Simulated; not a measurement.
Task: vertical energies of changing the electron count of AlF (charge +1), with the program, Python API. Give the script and its output. Settings (for the species named): r2SCAN, aug-cc-pVDZ basis, multiplicity 2.

Contents of `alf.xyz`:
```text
2

Al    0.00000    0.00000    0.00000
F     0.00000    0.00000    1.91000
```

`run_ip.py`:
```python
"""Vertical ionisation energy of AlF(+)."""

import dft as az


def energy_of(molecule, charge=0, unpaired=0):
    calc = molecule.calculation().basis(gaussian="aug-cc-pVDZ").functional("r2scan")
    if charge:
        calc = calc.charge(charge)
    if unpaired:
        calc = calc.spin("collinear", total=unpaired)
    return calc.run(threads=1, pin="off").report["free_energy_ev"]

alf = az.Crystal.molecule_from_extxyz("alf.xyz")

# delta-SCF style differences, no relaxation
parent = energy_of(alf, 1, 1)
cation = energy_of(alf, 2, 0)
print(f"E(N)   = {parent:.5f} eV")
print(f"E(N-1) = {cation:.5f} eV  (0 unpaired)")
print(f"vertical ionisation energy {cation - parent:.3f} eV")
other = energy_of(alf, 2, 2)
print(f"to the state with 2 unpaired electrons: {other - parent:.3f} eV")
```

```console
$ python run_ip.py
E(N)   = -9303.41624 eV
E(N-1) = -9284.49512 eV  (0 unpaired)
vertical ionisation energy 18.921 eV
to the state with 2 unpaired electrons: 20.067 eV
```

Total energies depend on the basis set; only differences at equal settings carry meaning. The geometry is a force-field or estimated start, not a minimum of this method, and the basis set is short of its limit. All parts are taken at fixed geometry, without zero-point energy. At an unrelaxed start these energies can be a whole eV from those at the minimum, and a small affinity can change sign. The run takes the species as open-shell (spin multiplicity 2), which needn't be its ground state. Only the spin states typed were run; another state of an ion can lie lower, by up to an eV or two. The spin state was assumed, and another may lie lower. Wall time of the script: 7.7 s on 1 thread of Arm Neoverse V2, on a shared host, peak memory 0.19 GiB.
